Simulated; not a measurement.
Reaction (substitution at a C–C bond): `F/C=C/C(F)F` + CH₃OH → `CO/C=C/F` + `FCF`

Gas-phase electronic energies from the program, PBE0-D4/def2-TZVP geometries. CCSD(T)/CBS is the MP2 limit (def2-TZVPP, def2-QZVPP) plus CCSD(T) − MP2 in def2-TZVPP, frozen cores. This one scheme is used for every species. Double bonds are as drawn, so ΔE can hold a change between cis and trans. Functionals use def2-TZVPP. B3LYP here is the variant with VWN-RPA as its local correlation; programs differ in this. Each species was taken in one conformer, which may not be the lowest.

Is it downhill or uphill in electronic energy at CCSD(T)/CBS, and by how much? (Best estimate.)

The program gave: Uphill: ΔE = +46.4 kJ/mol.

What do these levels give: r2SCAN-D4, B2PLYP, r2SCAN, PBE0, B3LYP, SCS-MP2/def2-QZVPP? (Best estimate.)

The calculation gave: r2SCAN-D4 41.4, B2PLYP 41.2, r2SCAN 41.6, PBE0 41.9, B3LYP 38.9, SCS-MP2/def2-QZVPP 45.1 kJ/mol.

Largest T1 diagnostic among the species: 0.012.

From PBE to PBE0 (25 % exact exchange), in def2-TZVPP and without D4, ΔE moves by +3.8 kJ/mol.

Wall-clock times of runs on species here (5 to 10 atoms): PBE0-D4/def2-TZVPP single point (4 runs), 0.45 to 1.6 s each on 2 to 4 threads; CCSD(T)/def2-QZVPP single point (2 runs), 17 to 87 s each on 2 threads. The processor was Arm Neoverse V2 (where recorded). Some hosts were shared, so the times are rough. The program was a development build.
